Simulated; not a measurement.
C₃H₆FNO, SMILES `NC(C=O)CF`. The species carries charge 0 and has multiplicity 1.

| atom | x (Å) | y (Å) | z (Å) |
| --- | --- | --- | --- |
| N1 | 1.020 | 0.570 | 0.987 |
| C2 | 0.303 | -0.307 | 0.100 |
| C3 | 0.409 | 0.038 | -1.375 |
| O4 | 1.123 | 0.896 | -1.809 |
| C5 | -1.145 | -0.432 | 0.511 |
| F6 | -1.768 | 0.800 | 0.397 |
| H7 | 1.922 | 0.797 | 0.583 |
| H8 | 0.520 | 1.450 | 1.056 |
| H9 | 0.715 | -1.329 | 0.177 |
| H10 | -0.205 | -0.596 | -2.054 |
| H11 | -1.214 | -0.748 | 1.554 |
| H12 | -1.680 | -1.140 | -0.129 |

Question: List the harmonic frequencies (cm⁻¹, unscaled) at PBE0-D4/def2-TZVP. (An estimate is asked.)

Answer: The calculation gave: 91, 138, 205, 254, 273, 362, 618, 672, 821, 914, 934, 943, 1070, 1099, 1166, 1242, 1277, 1347, 1368, 1411, 1415, 1493, 1673, 1850, 2887, 2980, 3067, 3127, 3524, 3595.

Question: Is this a minimum?

Answer: Yes, all 30 modes are real.

Question: Give the ideal-gas thermochemistry at 298.15 K and 1 bar (rigid rotor, harmonic oscillator; point group C1, symmetry number 1).

Answer: Zero-point energy 250.1 kJ/mol; H(298) − E = 270.2 kJ/mol; entropy 338.0 J/(mol·K), of which translation 165.1, rotation 111.7, vibration 61.2; G(298) − E = 169.4 kJ/mol. Modes under 100 cm⁻¹ are hindered rotations or soft bends, so the harmonic entropy is rough.

Wall times of runs on this molecule (12 atoms): PBE0-D4/def2-TZVP relaxation, 44 s; PBE0-D4/def2-TZVP vibrational analysis, 3 min. They ran on 4 threads (processor not recorded). The program was a development build.
